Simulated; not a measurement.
Job for the program: U-CCSD(T)/cc-pV(T+d)Z on CH4S (SMILES CS), a point of a bond scan (R = 2.461 Å). Files ending in .json are basis or fitting sets from the Basis Set Exchange.

Input:
```yaml
crystal:
  periodic: [false, false, false]
  atoms:
    - {symbol: C, position_ang: [-1.06958226, -0.43495700, 0.07830718]}
    - {symbol: S, position_ang: [1.16423022, 0.58256913, -0.10079525]}
    - {symbol: H, position_ang: [-1.21399815, -0.90357290, 1.04944709]}
    - {symbol: H, position_ang: [-1.78307393, 0.38050653, -0.02709364]}
    - {symbol: H, position_ang: [-1.24092581, -1.15563918, -0.71845383]}
    - {symbol: H, position_ang: [1.87312961, -0.54800639, 0.04960400]}
basis:
  gaussian:
    orbitals: cc-pV_T+d_Z.json
correlation: {method: ccsd_t, electrons: outside_noble_gas}
scf: {omitted_lower_state_checks: [cluster_reference]}
magnetization: {spin_polarized: true, initial_magnetization: 0}
```

Output:

```
WARN dft: RAYON_NUM_THREADS=2 ignored (pool sized by the plan → 2); use --threads N
Functional definition: HF
these checks for a lower state are left out or cut short: cluster_reference
integrals: 0.34 GiB planned
694 factors; integrals over basis functions are off by at most 1.0e-3 eV
mean field: 0.29 GiB planned
mean field evaluation 1: about -11909.0616 eV, gradient 1.1e1 eV
mean field evaluation 2: about -11909.0616 eV, gradient 1.1e1 eV
mean field evaluation 4: about -11909.9547 eV, gradient 1.4e0 eV
mean field evaluation 8: about -11909.9708 eV, gradient 2.6e-4 eV
mean field evaluation 16: about -11909.9573 eV, gradient 3.0e0 eV
mean field evaluation 32: about -11910.2363 eV, gradient 1.5e-2 eV
mean field evaluation 64: about -11908.7172 eV, gradient 4.4e-3 eV
mean field -11910.23630117 eV, -437.6931110200 hartree, gradient 1.5e-6 eV, S^2 0.499036; 7 other end points of the search recorded, 0 dependent functions left out
6 core orbitals not correlated
reference -11910.23630117 eV, -437.6931110200 hartree; 7, 7 occupied and 112, 112 virtual orbitals, 694 factors
second order -9.20408325 eV of doubles, -0.00000000 eV of singles
coupled cluster: 0.82 GiB planned
cycle   1  -10.00440728 eV  change   -8.0e-1 eV  update   9.0e-2
cycle   2  -10.41054728 eV  change   -4.1e-1 eV  update   4.7e-2
cycle   3  -10.52854201 eV  change   -1.2e-1 eV  update   3.9e-2
cycle   4  -10.67465205 eV  change   -1.5e-1 eV  update   2.9e-2
cycle   5  -10.70568493 eV  change   -3.1e-2 eV  update   1.2e-2
cycle   6  -10.72095052 eV  change   -1.5e-2 eV  update   4.3e-3
cycle   7  -10.72283228 eV  change   -1.9e-3 eV  update   1.3e-3
cycle   8  -10.72248808 eV  change    3.4e-4 eV  update   4.9e-4
cycle   9  -10.72216190 eV  change    3.3e-4 eV  update   2.2e-4
cycle  10  -10.72234445 eV  change   -1.8e-4 eV  update   9.1e-5
cycle  11  -10.72234577 eV  change   -1.3e-6 eV  update   3.4e-5
cycle  12  -10.72234341 eV  change    2.4e-6 eV  update   1.2e-5
coupled cluster: 0.82 GiB planned
perturbative correction -0.52025610 eV, -0.0191190591 hartree
Total energy: -11921.47890068 eV, -438.1062689315 hartree
Checks for a lower state left out: cluster_reference
```

Self-consistency was reached. Its determinant has ⟨S²⟩ = 0.50, a mixture of spin states.

Cost: around 18 core-seconds (rough).
